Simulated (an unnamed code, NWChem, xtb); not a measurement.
Redistribution: CH3NO + C3H8O → CH2O2 + C3H9N

Gas-phase species: CH3NO (formamide) `NC=O`, singlet; C3H8O (1-propanol) `CCCO`, singlet; CH2O2 (formic acid) `O=CO`, singlet; C3H9N (propylamine) `CCCN`, singlet. The partners trade NH2 for OH; both sit on C, so the bond types are kept.

Shapes, held fixed at every level: PBE0-D4/def2-TZVP. Flexible molecules stand in one conformer, not always the lowest. Programs: unnamed code, NWChem 7.3.0, xtb 6.7.1. Electronic energies: no zero-point or thermal term.

```
               level                    kind  ΔE (kJ/mol)  less CCSD(T)/CBS estimate
            GFN2-xTB          semi-empirical         +4.4                      +10.5
r2SCAN-D4/def2-TZVPP                meta-GGA         -1.7                       +4.4
       PBE0/def2-SVP           global hybrid         -4.8                       +1.3
 B3LYP-D4/def2-TZVPP           global hybrid         -0.7                       +5.4
  PBE0-D4/def2-TZVPP           global hybrid         -2.7                       +3.4
  wB97M-V/def2-TZVPP  range-separated hybrid         -5.1                       +1.0
      MP2/def2-TZVPP     perturbation theory         -8.5                       -2.4
     CCSD/def2-TZVPP   coupled cluster or CI         -7.6                       -1.5
CCSD(T)/CBS estimate   coupled cluster or CI         -6.1                        0.0
```

The highest level, CCSD(T)/CBS estimate, gives ΔE = -6.1 kJ/mol; the levels span -8.5 to +4.4. They disagree on the sign: 1 of 9 are positive. The column of differences is taken from that level and isn't an error. No measured value is set beside it here. The CBS estimate extrapolates MP2 from def2-TZVPP and def2-QZVPP and adds CCSD(T) − MP2 in the triple-zeta set, cores frozen.

Run times: CCSD(T)/def2-QZVPP single point in the unnamed code (5 atoms), 8 min on 2 threads. Each time covers all that its run computed. Some hosts were shared, and the unnamed code was a development build.
